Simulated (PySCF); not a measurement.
Molecule: SMILES [C-]#[N+]C=C, C3H3N.

Atom-mapped SMILES (the numbers label the heavy atoms): `[C-:1]#[N+:2][CH:3]=[CH2:4]` (H(Xn): hydrogen on atom n). Ha(C4) is cis to N2; Hb(C4) is trans to N2.

Spin–spin couplings on one PBE0-D3(BJ)/def2-SVP geometry, PySCF 2.14.0 with density-fitted response routines, gas phase, non-relativistic, equivalent pairs averaged; isotopes $^{1}$H; functional B3LYP.

Reference values (Hz): $^{3}J$(H(C3),Hb(C4)) = 8.6 (measured; solution (compiled); Pretsch, Buehlmann, Badertscher, Structure Determination of Organic Compounds, 4th ed., Springer 2009); $^{3}J$(H(C3),Ha(C4)) = 15.6 (measured; solution (compiled); Pretsch, Buehlmann, Badertscher, Structure Determination of Organic Compounds, 4th ed., Springer 2009); $^{2}J$(Hb(C4),Ha(C4)) = -0.5 (measured; solution (compiled); Pretsch, Buehlmann, Badertscher, Structure Determination of Organic Compounds, 4th ed., Springer 2009).

Q: How do the couplings (Hz) change with the basis set? Times are CPU seconds on 1 thread of an Arm Neoverse V1, shared host. Far from the basis limit: 6-31G-J, pcJ-0, 6-31G*, def2-TZVP, cc-pVTZ.

A: 
```
    basis set  functions  $^{3}J$(H(C3),Hb(C4))  $^{3}J$(H(C3),Ha(C4))  $^{2}J$(Hb(C4),Ha(C4))  mean abs. error  core-s
      6-31G-J         60                   10.9                   16.9                    -2.2              1.8     3.6
        pcJ-0         61                    8.9                   15.9                    -0.1              0.4     3.4
       6-31G*         62                    8.7                   14.5                    -1.9              0.9     3.6
        pcJ-1        138                   10.0                   17.3                     0.6              1.0     8.2
    def2-TZVP        142                    7.9                   14.3                     1.7              1.1     9.5
      cc-pVTZ        162                    7.9                   14.1                     1.5              1.1      11
aug-cc-pVTZ-J        244                   10.5                   17.8                     1.3              1.6      21
        pcJ-2        276                   10.4                   17.8                     1.4              1.6      25
```

Errors compare magnitudes, without vibrational corrections, and the largest couplings weigh most in the mean. Closest: pcJ-0; furthest: 6-31G-J.

The Fermi-contact term samples the wavefunction at the nucleus, which is why sets with added tight s functions (names with J) are made for couplings. Agreement of an ordinary basis with the reference is then largely a cancellation of errors.
